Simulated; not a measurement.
Job for the program: R-RI-MP2/aug-cc-pV(Q+d)Z on SiH4 (SMILES [SiH4]). Files ending in .json are basis or fitting sets from the Basis Set Exchange.

Input:
```yaml
crystal:
  periodic: [false, false, false]
  atoms:
    - {symbol: Si, position_ang: [0.23949382, -0.04746047, 0.12882247]}
    - {symbol: H, position_ang: [-1.01343314, 0.27948020, 0.84835367]}
    - {symbol: H, position_ang: [0.51101619, -1.49675428, 0.24324508]}
    - {symbol: H, position_ang: [1.35957001, 0.72867556, 0.70052599]}
    - {symbol: H, position_ang: [0.07057473, 0.30685597, -1.29997845]}
basis:
  gaussian:
    orbitals: aug-cc-pV_Q+d_Z.json
    fitting: {mean_field: def2-universal-JKFIT, correlation: aug-cc-pVQZ-RIFIT.json}
magnetization: {spin_polarized: false}
correlation: {method: mp2, electrons: outside_noble_gas}
scf: {lower_state_search: off}
```

Output:

```
WARN dft: RAYON_NUM_THREADS=2 ignored (pool sized by the plan → 2); use --threads N
Functional definition: HF
these checks for a lower state are left out or cut short: stability, starts, cluster_reference, orbital_swaps, neighbouring_geometries, increment
integrals: 0.20 GiB planned
200 factors; integrals over basis functions are off by at most 6.2e0 eV
mean field: 0.33 GiB planned
mean field evaluation 1: about -7925.1078 eV, gradient 1.0e1 eV
mean field evaluation 2: about -7925.7221 eV, gradient 3.2e0 eV
mean field evaluation 4: about -7925.7951 eV, gradient 8.4e-2 eV
mean field -7925.79510807 eV, -291.2675979246 hartree, gradient 1.7e-6 eV, S^2 0.000000; 0 other end points of the search recorded, 0 dependent functions left out
5 core orbitals not correlated
514 factors; their error is unknown
reference -7925.79510807 eV, -291.2675979246 hartree; 4, 4 occupied and 264, 264 virtual orbitals, 514 factors
second order -4.18810936 eV of doubles, -0.00000000 eV of singles
Total energy: -7929.98321742 eV, -291.4215081047 hartree
Checks for a lower state left out: stability, starts, cluster_reference, orbital_swaps, neighbouring_geometries, increment
```

The run converged.

Cost: very roughly 1.7 core-seconds.
